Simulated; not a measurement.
Smallest direct gap on the k points sampled of ZnGeN₂ (Pna2₁, No. 33) at several levels of theory

No measured value is used here.

```json
[
 {"level (code)": "LDA", "value (eV)": "1.75", "cell (Å³/atom)": "11.40"},
 {"level (code)": "PBE+SOC", "value (eV)": "1.73", "cell (Å³/atom)": "11.40"},
 {"level (code)": "r²SCAN+SOC", "value (eV)": "2.12", "cell (Å³/atom)": "11.40"},
 {"level (code)": "r²SCAN+rVV10", "value (eV)": "2.30", "cell (Å³/atom)": "11.27"},
 {"level (code)": "B3LYP (VWN-RPA form)", "value (eV)": "3.46", "cell (Å³/atom)": "11.40"},
 {"level (code)": "dielectric-dependent PBEsol hybrid", "value (eV)": "2.97", "cell (Å³/atom)": "11.40"},
 {"level (code)": "HSE06+SOC", "value (eV)": "3.08", "cell (Å³/atom)": "11.40"},
 {"level (code)": "r²SCAN0", "value (eV)": "4.04", "cell (Å³/atom)": "11.40"},
 {"level (code)": "Hartree–Fock", "value (eV)": "10.79", "cell (Å³/atom)": "11.40"}
]
```

Computed values are for a static lattice. Spin–orbit coupling is included only where a level's name says +SOC; with heavier elements it mostly lowers gaps and can invert bands.  Values are at the measured cell; r²SCAN+rVV10 at the level's own relaxed cell. Cutoffs and k meshes differ between the levels. The program's density-functional and Hartree–Fock values are scalar-relativistic unless marked +SOC, with PAW data made under PBE.

The program is a first-principles code.
